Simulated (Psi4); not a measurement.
**MgN2H4 (Mg(NH2)2) at wB97X-D/def2-TZVPD (sweep point 6)**

Aim: the vertical singlet–triplet gap of MgN2H4 (Mg(NH2)2) at wB97X-D/def2-TZVPD (sweep point 6), from 2 runs. 

The results are computed with Psi4 1.11.

4 further runs of the same task are left out: 4 set aside as unsound or not needed.

## 1. The molecule

The species is MgN2H4 (7 atoms), meant as a singlet with charge 0. SMILES: `[NH2][Mg][NH2]`. Geometry: a GFN1-xTB relaxation, a rough one for these elements and not checked as a minimum.

Bond lengths: Mg1–N2 1.920 Å, Mg1–N5 1.920 Å, N2–H3 1.014 Å, N2–H4 1.017 Å, N5–H6 1.016 Å, N5–H7 1.014 Å. Angles: N2–Mg1–N5 141.7°, Mg1–N2–H3 114.0°, Mg1–N2–H4 107.1°, Mg1–N5–H6 107.9°, Mg1–N5–H7 113.5°, H3–N2–H4 105.3°, H6–N5–H7 105.3°.

## 2. A single-point energy at wB97X-D/def2-TZVPD (sweep point 6)

File h4mgn2.dat:

```
memory 1600 MB

molecule {
  0 1
  Mg    -0.223650     0.286500    -0.000720
  N      0.287850    -0.092030     1.810570
  H      0.314170     0.724620     2.411120
  H     -0.431690    -0.692020     2.204970
  N      0.070450    -0.303550    -1.804360
  H      0.740990     0.327400    -2.234660
  H     -0.758130    -0.250920    -2.386910
  symmetry c1
}

set {
  basis                def2-TZVPD
  reference            rks
  puream               true
  scf_type             pk
  dft_radial_points    99
  dft_spherical_points 590
  d_convergence        1e-08
  e_convergence        1e-08
}

E, wfn = energy('wb97x-d', return_wfn=True)
```

Run with:

```sh
psi4 -i h4mgn2.dat -o h4mgn2.out -n 1
```

h4mgn2.out:

```text
[...]
  Running in c1 symmetry.
[...]
  Nuclear repulsion =   82.967765245436823
[...]
  Multiplicity = 1
[...]
  Nalpha       = 15
  Nbeta        = 15
[...]
    Number of basis functions: 145
[...]
   @RKS iter   1:  -311.39681963031330   -5.50392e-01   8.41008e-03 ADIIS/DIIS
[...]
   @RKS iter  12:  -312.01777097595090   -6.28120e-11   8.54064e-09 DIIS
[...]
    Orbital Energies [Eh]
    ---------------------
    Doubly Occupied:
       1A    -46.933118     2A    -14.369896     3A    -14.369824
       4A     -3.197645     5A     -1.931540     6A     -1.929612
       7A     -1.922223     8A     -0.884076     9A     -0.880958
      10A     -0.516349    11A     -0.515478    12A     -0.418693
      13A     -0.388801    14A     -0.319628    15A     -0.305342
[...]
  @RKS Final Energy:  -312.01777097595090
   => Energetics <=
    Nuclear Repulsion Energy =             82.9677652454368229
    One-Electron Energy =                -596.8404923548015404
    Two-Electron Energy =                 224.3528712409930961
    DFT Exchange-Correlation Energy =     -22.4961470194961493
    Empirical Dispersion Energy =          -0.0017680880830666
    VV10 Nonlocal Energy =                  0.0000000000000000
    Total Energy =                       -312.0177709759508957
[...]
 Multipole Moments:
 ------------------------------------------------------------------------------------
     Multipole            Electronic (a.u.)      Nuclear  (a.u.)        Total (a.u.)
 ------------------------------------------------------------------------------------
 L = 1.  Multiply by 2.5417464519 to convert [e a0] to [Debye]
 Dipole X            :         -0.9569621           -0.0980622           -1.0550243
 Dipole Y            :          1.2180676            0.0107016            1.2287692
 Dipole Z            :         -0.0047942           -0.0094701           -0.0142644
 Magnitude           :                                                    1.6196152
[...]
```

Run time: 72 s. Hardware: 1 thread of Intel Xeon Platinum 8259CL at 2.50GHz (Skylake/Cascade Lake), shared host; peak memory 1.1 GiB.

## 3. The triplet at the same level

File calc.inp:

```
memory 1.6 GB

molecule geom {
  0 3
  Mg    -0.223650     0.286500    -0.000720
  N      0.287850    -0.092030     1.810570
  H      0.314170     0.724620     2.411120
  H     -0.431690    -0.692020     2.204970
  N      0.070450    -0.303550    -1.804360
  H      0.740990     0.327400    -2.234660
  H     -0.758130    -0.250920    -2.386910
  symmetry c1
}

set {
  basis def2-TZVPD
  reference uks
  puream true
  scf_type pk
  dft_radial_points 99
  dft_spherical_points 590
  d_convergence 1e-08
  e_convergence 1e-08
  maxiter 150
}

energy_value, wavefunction = energy("wb97x-d", return_wfn=True)
print_variables()
```

Run with:

```sh
psi4 -n 1 calc.inp calc.out
```

calc.out:

```text
[...]
  Running in c1 symmetry.
[...]
  Nuclear repulsion =   82.967765245436823
[...]
  Multiplicity = 3
[...]
  Nalpha       = 16
  Nbeta        = 14
[...]
    Number of basis functions: 145
[...]
   @UKS iter   1:  -311.48918108629863   -6.42753e-01   6.54611e-03 ADIIS/DIIS
[...]
   @UKS iter  19:  -311.88246740086350   -2.47837e-11   5.24307e-09 DIIS
[...]
   @S^2 Observed:                2.009664401E+00
[...]
    Orbital Energies [Eh]
    ---------------------
    Alpha Occupied:
       1A    -46.931262     2A    -14.450820     3A    -14.449410
       4A     -3.193402     5A     -1.925728     6A     -1.923153
       7A     -1.923067     8A     -0.964752     9A     -0.961708
      10A     -0.581282    11A     -0.580032    12A     -0.482168
      13A     -0.457992    14A     -0.414667    15A     -0.406670
      16A     -0.176950
    Alpha Virtual:
      17A      0.026780    18A      0.038953    19A      0.045935
      20A      0.090010    21A      0.098871    22A      0.127746
      23A      0.136190    24A      0.142140    25A      0.148478
[...]
  @UKS Final Energy:  -311.88246740086350
   => Energetics <=
    Nuclear Repulsion Energy =             82.9677652454368229
    One-Electron Energy =                -595.5969710886952271
    Two-Electron Energy =                 223.1692717061000053
    DFT Exchange-Correlation Energy =     -22.4207651756220052
    Empirical Dispersion Energy =          -0.0017680880830666
    VV10 Nonlocal Energy =                  0.0000000000000000
    Total Energy =                       -311.8824674008635043
[...]
 Multipole Moments:
 ------------------------------------------------------------------------------------
     Multipole            Electronic (a.u.)      Nuclear  (a.u.)        Total (a.u.)
 ------------------------------------------------------------------------------------
 L = 1.  Multiply by 2.5417464519 to convert [e a0] to [Debye]
 Dipole X            :          0.4261309           -0.0980622            0.3280687
 Dipole Y            :         -0.4321564            0.0107016           -0.4214548
 Dipole Z            :         -0.0037044           -0.0094701           -0.0131746
 Magnitude           :                                                    0.5342535
[...]
```

Wall time 2.6 min (1 thread of Intel Xeon Platinum 8259CL at 2.50GHz (Skylake/Cascade Lake), shared host); peak memory 1.1 GiB.

## 4. Summary of results

Level: wB97X-D/def2-TZVPD (sweep point 6).

| quantity | value |
| --- | --- |
| singlet: total energy | -312.01777 Eh |
| singlet: dipole moment | 4.12 D |
| singlet: HOMO energy | -8.31 eV |
| singlet: LUMO energy | -0.06 eV |
| singlet: HOMO–LUMO gap | 8.25 eV |
| singlet: dispersion energy | -4.64 kJ/mol |
| triplet: total energy | -311.88247 Eh |
| triplet: dipole moment | 1.36 D |
| triplet: HOMO energy (highest over α and β) | -4.82 eV |
| triplet: LUMO energy (lowest over α and β) | -3.93 eV |
| triplet: dispersion energy | -4.64 kJ/mol |
| triplet: ⟨S²⟩ | 2.010 |
| vertical energy of the triplet above the singlet | 3.682 eV |

In words: At this shape the triplet lies 3.68 eV (85 kcal/mol) above the singlet.
